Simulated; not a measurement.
Born–Oppenheimer molecular dynamics of CH3BN (6 atoms, charge 0, multiplicity 2). It starts from a relaxed structure.

All numbers below come from UKS PBE0-D4/STO-3G.

```
ensemble             : NVT, Nosé–Hoover chain
time step            : 0.5 fs
steps asked          : 209
set temperature      : 500 K
thermostat           : time constant 100 fs, chain length 3
temperature schedule : 52 steps to 500 K, then 156 steps to 10 K
seed                 : 673096
```

Frames 0.5 fs apart, positions in Å, forces in eV/Å.

Velocities at 85 fs (Å/ps):

```
C -0.58 -3.28 -0.08
B -0.30 2.14 7.75
N -0.44 0.39 -3.81
H 19.49 -7.25 -29.33
H -5.04 -6.02 -5.07
H 1.87 23.90 5.22
```

```xyz
6
Properties=species:S:1:pos:R:3:forces:R:3 time_fs=85 energy_less_start_eV=0.143 T=304
C -0.299 0.360 -0.246 -1.05 -1.39 0.77
B 0.607 -0.585 0.576 0.48 -0.58 -0.44
N 1.355 -1.630 0.921 -0.33 0.53 0.15
H -1.083 0.797 0.425 0.73 0.26 -0.85
H 0.265 1.048 -0.863 0.08 0.90 0.05
H -0.840 -0.306 -0.958 0.09 0.27 0.31
6
Properties=species:S:1:pos:R:3:forces:R:3 time_fs=85.5 energy_less_start_eV=0.128 T=331
C -0.300 0.358 -0.246 -0.45 -1.33 0.56
B 0.607 -0.584 0.579 0.43 -0.56 -0.49
N 1.355 -1.629 0.919 -0.30 0.50 0.18
H -1.073 0.794 0.409 0.28 0.53 -0.41
H 0.263 1.046 -0.865 0.11 0.88 0.09
H -0.839 -0.293 -0.955 -0.08 -0.03 0.07
6
Properties=species:S:1:pos:R:3:forces:R:3 time_fs=86 energy_less_start_eV=0.129 T=330
C -0.300 0.356 -0.246 0.26 -1.23 0.29
B 0.607 -0.583 0.583 0.38 -0.51 -0.54
N 1.355 -1.629 0.917 -0.26 0.46 0.20
H -1.061 0.792 0.392 -0.23 0.82 0.07
H 0.261 1.046 -0.867 0.11 0.80 0.16
H -0.838 -0.281 -0.952 -0.26 -0.34 -0.19
6
Properties=species:S:1:pos:R:3:forces:R:3 time_fs=86.5 energy_less_start_eV=0.145 T=300
C -0.301 0.353 -0.245 0.99 -1.10 -0.01
B 0.607 -0.582 0.587 0.32 -0.46 -0.59
N 1.354 -1.629 0.916 -0.22 0.41 0.23
H -1.051 0.792 0.376 -0.75 1.11 0.57
H 0.259 1.048 -0.869 0.09 0.68 0.25
H -0.838 -0.270 -0.950 -0.43 -0.63 -0.44
6
Properties=species:S:1:pos:R:3:forces:R:3 time_fs=87 energy_less_start_eV=0.169 T=256
C -0.301 0.351 -0.245 1.63 -0.95 -0.30
B 0.607 -0.582 0.590 0.25 -0.40 -0.64
N 1.354 -1.628 0.914 -0.17 0.35 0.25
H -1.042 0.794 0.361 -1.19 1.36 0.99
H 0.257 1.052 -0.870 0.05 0.52 0.35
H -0.839 -0.260 -0.948 -0.57 -0.87 -0.65
6
Properties=species:S:1:pos:R:3:forces:R:3 time_fs=87.5 energy_less_start_eV=0.188 T=221
C -0.301 0.348 -0.245 2.05 -0.76 -0.53
B 0.607 -0.581 0.594 0.17 -0.34 -0.68
N 1.353 -1.628 0.912 -0.12 0.28 0.28
H -1.036 0.800 0.348 -1.48 1.50 1.28
H 0.255 1.057 -0.871 0.02 0.35 0.44
H -0.841 -0.252 -0.948 -0.65 -1.03 -0.79
6
Properties=species:S:1:pos:R:3:forces:R:3 time_fs=88 energy_less_start_eV=0.191 T=217
C -0.300 0.345 -0.245 2.16 -0.51 -0.66
B 0.607 -0.581 0.597 0.09 -0.27 -0.72
N 1.353 -1.627 0.910 -0.06 0.21 0.31
H -1.033 0.810 0.338 -1.54 1.49 1.38
H 0.254 1.062 -0.870 -0.01 0.18 0.50
H -0.844 -0.247 -0.950 -0.65 -1.09 -0.82
6
Properties=species:S:1:pos:R:3:forces:R:3 time_fs=88.5 energy_less_start_eV=0.174 T=247
C -0.299 0.342 -0.245 1.94 -0.21 -0.68
B 0.608 -0.580 0.600 0.01 -0.20 -0.74
N 1.353 -1.627 0.909 0.00 0.14 0.34
H -1.034 0.823 0.332 -1.36 1.31 1.28
H 0.252 1.069 -0.868 -0.02 0.02 0.54
H -0.850 -0.244 -0.953 -0.57 -1.04 -0.74
6
Properties=species:S:1:pos:R:3:forces:R:3 time_fs=89 energy_less_start_eV=0.147 T=299
C -0.298 0.339 -0.245 1.42 0.13 -0.62
B 0.608 -0.580 0.603 -0.06 -0.14 -0.76
N 1.352 -1.626 0.907 0.06 0.06 0.36
H -1.038 0.839 0.328 -0.99 0.97 1.03
H 0.251 1.075 -0.865 -0.01 -0.12 0.55
H -0.856 -0.244 -0.959 -0.42 -0.90 -0.56
6
Properties=species:S:1:pos:R:3:forces:R:3 time_fs=89.5 energy_less_start_eV=0.123 T=345
C -0.296 0.336 -0.246 0.72 0.48 -0.52
B 0.608 -0.579 0.605 -0.14 -0.08 -0.78
N 1.352 -1.625 0.906 0.12 -0.01 0.39
H -1.045 0.857 0.328 -0.50 0.54 0.69
H 0.249 1.081 -0.861 0.02 -0.23 0.52
H -0.864 -0.246 -0.966 -0.21 -0.70 -0.30
6
Properties=species:S:1:pos:R:3:forces:R:3 time_fs=90 energy_less_start_eV=0.113 T=363
C -0.295 0.334 -0.246 -0.06 0.81 -0.41
B 0.608 -0.579 0.608 -0.21 -0.03 -0.78
N 1.351 -1.625 0.904 0.18 -0.08 0.41
H -1.053 0.877 0.328 0.02 0.06 0.33
H 0.247 1.086 -0.855 0.06 -0.31 0.46
H -0.872 -0.249 -0.973 0.02 -0.46 -0.02
6
Properties=species:S:1:pos:R:3:forces:R:3 time_fs=90.5 energy_less_start_eV=0.123 T=343
C -0.293 0.331 -0.247 -0.81 1.10 -0.30
B 0.609 -0.579 0.610 -0.28 0.02 -0.79
N 1.351 -1.624 0.903 0.23 -0.14 0.44
H -1.061 0.897 0.330 0.49 -0.40 0.00
H 0.246 1.091 -0.849 0.12 -0.36 0.38
H -0.880 -0.254 -0.981 0.26 -0.21 0.27
```

Of the whole run (104 fs, mean temperature of the second half 289 K): The conserved energy stayed within 0.43 meV per atom of its start (net change 0.11 meV per atom), so the integration is sound. The schedule's set-point averaged 170 K over the second half and the system 289 K, so it lags behind the ramp. A run of 0.1 ps of so small a system gives no equilibrium averages. Limits of this set-up: minimal basis.

Run time: 9.1 min on 1 thread of Arm Neoverse N1, with other jobs on the host, peak memory 0.088 GiB.
